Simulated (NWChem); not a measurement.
C₂H₄O₂, triplet; SMILES of the neutral closed-shell parent CC(=O)O

```xyz
8

C     -0.8420     1.0676    -0.0224
C      0.0889    -0.0560     0.3035
O     -0.3063    -1.3389     0.0407
O      1.3501     0.1274    -0.1016
H     -0.4748     2.0221     0.3808
H     -0.9762     1.1803    -1.1171
H     -1.8201     0.8482     0.4300
H     -0.0623    -1.5748    -0.8717
```
Atoms are numbered in this order, from 1.

All runs: NWChem. Pople sets run with spherical d functions. Spin-unrestricted. Coordinates come from a PBE0/def2-SVP, spin-unrestricted optimisation. The spin multiplicity was typed, not searched, and may not be the lowest. No stability test was run on the SCF state. Level: M05-2X/6-31G* with COSMO at NWChem's default radii, gas-phase geometry; the question gives the dielectric constant. Reactions with the solvent are ignored.

Q: Estimate the computed values for dielectric constant 78.4. Quantities: electrostatic solvation energy (kcal/mol); dipole in solution (D).

A: 
```yaml
electrostatic solvation energy (kcal/mol): -6.1
dipole in solution (D): 2.40
```
